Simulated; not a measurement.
The input, for the program:

```yaml
crystal:
  periodic: [false, false, false]
  atoms:
    - {symbol: P, position_ang: [0.062948, -0.132978, 1.544050]}
    - {symbol: C, position_ang: [-0.101926, 0.611815, 0.008035]}
    - {symbol: P, position_ang: [-0.025305, -0.157028, -1.547754]}
    - {symbol: H, position_ang: [0.057803, 1.621348, 0.018069]}
basis:
  gaussian: {orbitals: def2-SVP, point_charges: [{charge: -1.00, position_ang: [2.659, -0.117, 0.049]}]}
magnetization: {spin_polarized: true, initial_magnetization: 7}
correlation: {method: mp2, electrons: outside_noble_gas}
accuracy: high
```

```sh
$ dft run in.yaml --threads 1 --pin off --events-out ev --progress --plain --max-ram 2393MiB
```

What does the program do with this input?

Converged. The settings were drawn as a stress test.
```
1086 factors; integrals over basis functions are off by at most 3.5e-9 eV
mean field evaluation 1: about -19570.5132 eV, gradient 1.0e1 eV
mean field evaluation 2: about -19570.5298 eV, gradient 1.0e1 eV
mean field evaluation 4: about -19571.6391 eV, gradient 1.3e0 eV
mean field evaluation 8: about -19571.6881 eV, gradient 3.5e-1 eV
mean field evaluation 16: about -19572.7418 eV, gradient 1.5e-5 eV
mean field evaluation 32: about -19572.6510 eV, gradient 1.0e0 eV
mean field -19572.74183791 eV, -719.2849956624 hartree, gradient 1.9e-8 eV, S^2 15.780950; 2 other end points of the search recorded, 0 dependent functions left out
11 core orbitals not correlated: weight in the atoms' cores, before any rotation towards them, 1.000 or more for the frozen orbitals, at most 0.000 for the correlated occupied ones
reference -19572.74183791 eV, -719.2849956624 hartree; 11, 4 occupied and 33, 40 virtual orbitals, 1086 factors
second order -6.11704456 eV of doubles, -0.00000000 eV of singles
Total energy: -19578.85888247 eV, -719.5097929036 hartree
```

Run time: the MP2/def2-SVP run behind this (4 atoms in its input) took 1.5 s of wall time on one thread of Arm Neoverse V1. The host was shared, and the program was a development build.
